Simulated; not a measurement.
A structure relaxed at PBE0-D4/def2-TZVP, charge 0, multiplicity 1:

```xyz
12

F     1.379    0.764    2.175
C     0.688    0.395    1.093
C    -0.131    1.319    0.473
C    -0.840    0.919   -0.649
C    -0.734   -0.373   -1.141
C     0.100   -1.257   -0.484
F     0.215   -2.506   -0.944
C     0.825   -0.902    0.637
H    -0.204    2.323    0.869
H    -1.489    1.627   -1.150
H    -1.281   -0.700   -2.016
H     1.473   -1.609    1.137
```

Question: Give its formula and SMILES.

Answer: C6H4F2, `Fc1cccc(F)c1`.

Question: Point group (tolerance 0.08 Å, 0.16 Å for H)?

Answer: C2v.

Question: Summarise the bond lengths by kind.

Answer: 2 × C–F 1.336 Å; 6 × C–C 1.381 to 1.387 Å; 4 × C–H 1.082 to 1.083 Å.

Results of the Gaussian-basis code of the program.

Wall time of a run on this molecule: PBE0-D4/def2-TZVP vibrational analysis, 1.7 min. It ran on one NVIDIA H100 GPU, with 2 threads of AMD EPYC 7R13. Shared host and GPU; development build.
